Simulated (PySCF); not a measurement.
Species: C2H2F3O (doublet state).
Z-matrix (Å and degrees, GFN2-xTB geometry), rows numbered from 1:
```
C 
O   1  1.3816
C   2  1.3257  1  116.39
F   3  1.3438  2  113.29  1    59.92
F   3  1.3238  2  109.63  1   179.85
F   3  1.3430  2  113.38  1   -60.11
H   1  1.0673  2  113.33  3  -176.62
H   1  1.0707  2  119.97  3    -8.64
```

The hyperfine couplings belong to this conformer and change with its torsions.

As a line formula: `[CH2]OC(F)(F)F` [radical].

Computed, not measured: UKS B3LYP, pcH-1 on C F H O, non-relativistic, mean-field spin-orbit, GIAO (PySCF 2.14.0). The structure is a single GFN2-xTB conformer in the gas phase; no vibrational or solvent corrections. A GFN2-xTB geometry isn't a minimum of the functional, and hyperfine couplings can be far from their values at a DFT geometry. The SCF solution wasn't tested for stability.

**Question.** The isotropic 13C couplings are +109.5, -4.1 MHz. Assign them to C1; C3.

**Answer.** 
```tsv
site	a_iso (MHz)	ρ(0) (bohr⁻³)	position	distance from C1 (Å)	spin population	largest |T| (MHz)
C1	+109.5	+0.0974	largest spin population	0.00	+1.01	168.8
C3	-4.1	-0.0036	2 bonds from C1	2.30	0.00	2.4
```

ρ(0) is the spin density at the nucleus and T the dipolar tensor; entries for several nuclei are means. The largest Mulliken spin populations are on C1 (+1.01) and O2 (+0.07). C1 is the only atom above +0.15. The angles at C1 add up to 358.8°, so it is planar; its axial dipolar tensor and the negative couplings of its protons fit spin in a p orbital normal to that plane.

Class means assume fast exchange of nuclei equivalent by connectivity; if that motion is slow, each nucleus keeps its own coupling. The three 19F nuclei of mean +1.3 MHz run from -3.4 to 4.5 MHz in the frozen geometry.

Timing: the PySCF run behind this (8 atoms in its input) took 13 s (wall time) on one thread of Intel Xeon 6975P-C, with a peak memory of 0.56 GiB. The host was shared with other jobs, which can slow a run.
